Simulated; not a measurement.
Results of r²SCAN+rVV10 (plane waves, PAW) for FeS₂ (Pnnm, No. 58).

The run printed, among other lines:

```
Relaxation: its limit of steps is 80 (relax.max_steps)
Crystal: 6 atoms, lattice volume = 81.798 Å³
Basis set: ecut = 560 eV, 2469 PW (Γ), exchange–correlation on 108×135×81 points (27 copies of the dense FFT grid, shifted against one another)
Bands: 34, of which v1, the nominal top of the filled ones, is band 28 counted from 1 (27 counted from 0)
Symmetry: 8 space group operations
Space group: Pnnm (ITA 58), of the structure as read, at distance tolerance 4.3e-5 Å
k-points: 120 of 480
Initial density: superposition of atomic densities (chi_scale 0.1, normalization cell, long waves kept (reshape's long-wave potential 0.00 eV rms))
Functional: x = r2scan, c = r2scan + rvv10(b = 11.95, C = 0.0093); τ floored in thin density (d = 2e-4 eV/Å³)
SCF iter   1: F=—  HF=-12603.699468 eV  |F-HF|=—  |Δ(HF+E_count)|=         —  Δρ=2.92e-1  dr2=8.56e1  dr2_τ=1.20e0
SCF iter   2: F=—  HF=-12606.547092 eV  |F-HF|=—  |Δ(HF+E_count)|=    2.85e0  Δρ=3.78e-1  dr2=9.50e1  dr2_τ=3.03e0
  ...
SCF 1 converged in 12 iterations: F = -12594.384120 eV  dr2 = 8.22e-9
Crystal: 6 atoms, lattice volume = 81.798 Å³
Basis set: ecut = 560 eV, 2477 PW (Γ), exchange–correlation on 108×135×81 points (27 copies of the dense FFT grid, shifted against one another)
  ...
SCF 2 converged in 6 iterations: F = -12594.384091 eV  dr2 = 6.59e-9
Crystal: 6 atoms, lattice volume = 81.798 Å³
SCF 3 converged in 9 iterations: F = -12594.384178 eV  dr2 = 1.41e-12
Crystal: 6 atoms, lattice volume = 81.798 Å³
SCF 4 converged in 5 iterations: F = -12594.384178 eV  dr2 = 7.21e-10
Crystal: 6 atoms, lattice volume = 81.798 Å³
SCF 5 converged in 5 iterations: F = -12594.384180 eV  dr2 = 1.24e-9
Crystal: 6 atoms, lattice volume = 81.798 Å³
SCF iter   5: F=—  HF=-12594.384179 eV  |F-HF|=—  |Δ(HF+E_count)|=  8.97e-10  Δρ=1.16e-7  dr2=9.88e-12  dr2_τ=1.73e-12
SCF iter   6: F=-12594.384179 eV  HF=-12594.384179 eV  |F-HF|=7.28e-12  |Δ(HF+E_count)|=  1.46e-11  Δρ=3.80e-8  dr2=8.94e-13  dr2_τ=7.16e-14
SCF 6 converged in 6 iterations: F = -12594.384179 eV  dr2 = 8.94e-13
SCF converged after 6 iterations
Free energy (F): -12594.384179 eV
Internal energy: -12594.384179 eV  (E = F + TS)
E sigma→0 (E₀):  -12594.384179 eV
Fermi energy:    12.876710 eV
--- Forces (eV/Å), atoms counted from 1 ---
  atom   1  Fe    -0.00000000    -0.00000000     0.00000000
  atom   2  Fe     0.00000000     0.00000000    -0.00000000
  atom   3  S     -0.00058215    -0.00028432    -0.00000000
  atom   4  S      0.00058215     0.00028432     0.00000000
  atom   5  S     -0.00058215     0.00028432    -0.00000000
  atom   6  S      0.00058215    -0.00028432     0.00000000
--- Stress (GPa, compression-positive) ---
       -3.034042       0.000000      -0.000000
        0.000000      -3.037665       0.000000
       -0.000000       0.000000      -3.041792
  P = ⅓ Tr σ = -3.0378 GPa (-30.378 kbar)
```

Task: Write an input file that could have produced this run (the log leaves some choices open).

Result: One answer among several that fit: 
Input:
```yaml
crystal:
  lattice:
    - [4.4483578908, 0.0, 0.0]
    - [0.0, 5.4227399181, 0.0]
    - [0.0, 0.0, 3.3909881617]
  atoms:
    - { symbol: Fe, position: [0.5, 0.5, 0.5] }
    - { symbol: Fe, position: [0.0, 0.0, 0.0] }
    - { symbol: S, position: [0.298907376, 0.8775452504, 0.5] }
    - { symbol: S, position: [0.701092624, 0.1224547496, 0.5] }
    - { symbol: S, position: [0.798907376, 0.6224547496, 0.0] }
    - { symbol: S, position: [0.201092624, 0.3775452504, 0.0] }
basis:
  ecutwfc: 560
  ecutrho_ratio: 4
  xc_grid: 3
kpoints:
  mp_grid: { grid: [8, 6, 10] }
hamiltonian:
  xc: r2scan
  dispersion: rvv10
  pseudopotentials: { paw: { folder: ./paw }, kind: paw }
scf:
  occupations: { method: fermi_dirac, width: 0.01 }
output:
  forces: true
  stress: true
  eigenvalues: true
relax:
  f_tol: 0.004
  escape_saddle: false
  max_steps: 80
  cell: { stress_tol: 0.02, fix: [volume] }
```

The cell is one volume of an energy–volume scan, off the minimum.

The PAW data were made under PBE.

It cost around 2.9 core-minutes (rough) of CPU time.
